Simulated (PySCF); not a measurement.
Ranking problems on computed properties.

All species are isolated and taken at one optimised geometry, non-relativistic unless stated; the electronic structure was computed with PySCF and density fitting.

Dipoles, sizes and rotational constants follow the conformer. The torsions of the flexible species, by atom-mapped SMILES:
- `[CH3:1][S@:2](=[O:3])[c:4]1[cH:5][o:6][c:7]([SiH3:8])[cH:9]1`: C1–S2–C4–C5 104°
- `[CH3:1][O:2][SiH2:3]/[CH:4]=[C:5](\[CH3:6])[SiH2:7][Cl:8]`: C1–O2–Si3–C4 178°, O2–Si3–C4–C5 65°, C4–C5–Si7–Cl8 -124°
- `[CH:1]#[C:2][CH2:3][Si:4]([CH3:5])([CH3:6])[O:7][SiH2:8][NH2:9]`: C2–C3–Si4–C5 60°, C3–Si4–O7–Si8 -51°, Si4–O7–Si8–N9 -43°, H–N9–Si8–O7 178°, H–N9–Si8–O7 -44°
- `[CH3:1][C:2](=[O:3])[C@@H:4]1[CH2:5][C@@H:6]1[N:7]([SiH3:8])[SiH3:9]`: C1–C2–C4–C5 -159°, C5–C6–N7–Si8 -147°
- `[CH3:1][C:2](=[O:3])[Si@@H:4]([CH3:5])[SiH2:6][CH2:7][Cl:8]`: C1–C2–Si4–C5 -31°, C2–Si4–Si6–C7 139°, Si4–Si6–C7–Cl8 54°
- `[CH:1]#[C:2][C@@H:3]1[CH2:4][C@@H:5]([C:6]([F:7])([F:8])[F:9])[S:10]1`: C4–C5–C6–F7 -69°

The conformers of `PC/P=P\C1=CCCC1` aren't listed.

Question: Rank by smallest rotational constant, lowest first (GFN2-xTB).
A. `C[S@](=O)c1coc([SiH3])c1`
B. `N#CCF`
C. `C(/C)([SiH2]Cl)=C/[SiH2]OC`
D. `CC(=O)[C@@H]1C[C@@H]1N([SiH3])[SiH3]`
E. `FC[SiH3]`
F. `C#CC[Si](C)(C)O[SiH2]N`

Answer: C (0.402 GHz), A (0.517 GHz), F (0.587 GHz), D (0.813 GHz), B (4.414 GHz), E (4.571 GHz).

Question: Rank by HOMO energy, highest first (PBE0/pcSseg-1 at GFN2-xTB geometries).
A. `C#CC[Si](C)(C)O[SiH2]N`
B. `c12n[nH]nc2cc([SiH3])cc1`
C. `CO[SiH2]/C=C(\C)[SiH2]Cl`
D. `FCC#N`
E. `FC[SiH3]`
F. `CC(=O)[C@@H]1C[C@@H]1N([SiH3])[SiH3]`

Answer: F (-6.75 eV), B (-6.92 eV), A (-7.14 eV), C (-7.88 eV), E (-8.56 eV), D (-9.96 eV).

Question: Rank by HOMO–LUMO gap, highest first (PBE0/pcSseg-1 at GFN2-xTB geometries).
A. `N#CCF`
B. `PC/P=P\C1=CCCC1`
C. `n1c2ccc([SiH3])cc2n[nH]1`
D. `C#CC[Si](C)(C)O[SiH2]N`
E. `CC(=O)[C@@H]1C[C@@H]1N([SiH3])[SiH3]`
F. `FC[SiH3]`
G. `CC(=O)[Si@@H](C)[SiH2]CCl`

Answer: A (9.54 eV), F (9.18 eV), D (8.04 eV), E (6.32 eV), G (5.60 eV), C (5.20 eV), B (4.29 eV).

Give the two extremes of that set in kcal/mol.

`PC/P=P\C1=CCCC1`: 99 kcal/mol; `N#CCF`: 220 kcal/mol.

Question: Rank by dipole moment, highest first (PBE0/pcSseg-1 at GFN2-xTB geometries).
A. `[SiH3]C1=CC2=NNN=C2C=C1`
B. `C[S@](=O)C1=COC([SiH3])=C1`
C. `C#C[C@@H]1C[C@@H](C(F)(F)F)S1`
D. `C(#N)CF`
E. `CC(=O)[C@@H]1C[C@@H]1N([SiH3])[SiH3]`
F. `C/C([SiH2]Cl)=C\[SiH2]OC`

Answer: B (3.62 D), D (3.23 D), E (2.85 D), C (2.52 D), F (2.36 D), A (0.48 D).

By how much do the two ends of that ranking differ?

By 3.14 D, between `C[S@](=O)c1coc([SiH3])c1` and `[SiH3]c1ccc2n[nH]nc2c1`.

Timing: 10 timed runs behind this (PBE0/pcSseg-1 NMR shielding; inputs of 6 to 22 atoms) took 3.9 s to 2.5 min of wall time each (median 55 s), on one thread of various Arm Neoverse and Intel Xeon processors (where recorded). Some hosts were shared with other jobs, which can slow a run.
